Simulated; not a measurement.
Start from `C=NC(C)(N)F` and change one atom or group to get `C=NC(C)(F)F`.

PBE0-D4/def2-TZVP geometries, multiplicity 1. Each molecule was computed in one conformer, which needn't be the lowest.

| property | `C=NC(C)(N)F` |
| --- | --- |
| HOMO–LUMO gap (PBE0/def2-TZVPP) / eV | 7.12 |
| HOMO–LUMO gap (PBE/def2-TZVPP) / eV | 4.54 |
| HOMO–LUMO gap (ωB97M-V/def2-TZVPP) / eV | 11.72 |
| HOMO energy (ωB97M-V/def2-TZVPP) / eV | -10.08 |
| LUMO energy (PBE/def2-TZVPP) / eV | -1.66 |
| HOMO energy (PBE0/def2-TZVPP) / eV | -7.67 |

Task: Give the same properties after the change, and the shifts. (Best estimate.)

Result: The calculation gave: 
```tsv
property	`C=NC(C)(F)F`	shift
HOMO–LUMO gap (PBE0/def2-TZVPP) / eV	7.20	0.08
HOMO–LUMO gap (PBE/def2-TZVPP) / eV	4.50	-0.04
HOMO–LUMO gap (ωB97M-V/def2-TZVPP) / eV	11.85	0.13
HOMO energy (ωB97M-V/def2-TZVPP) / eV	-10.65	-0.57
LUMO energy (PBE/def2-TZVPP) / eV	-2.17	-0.51
HOMO energy (PBE0/def2-TZVPP) / eV	-8.24	-0.57
```

With PBE0 the HOMO falls by 0.57 eV and the LUMO falls by 0.48 eV, so the gap widens by about 0.09 eV. PBE moves the HOMO by -0.48 eV and ωB97M-V by -0.57 eV.

Positive LUMOs are unbound, so they and the gaps depend on the basis.

Wall-clock times of runs on species here (11 to 13 atoms): PBE0-D4/def2-TZVPP single point (2 runs), 2.8 to 3.8 s each; wB97M-V/def2-TZVPP single point (2 runs), 9.5 to 14 s each; PBE0-D4/def2-TZVP relaxation (2 runs), 26 to 66 s each. They ran on 4 threads of Arm Neoverse V1 or Intel Xeon Platinum 8259CL. The hosts were shared, so the times are rough. The program was a development build.
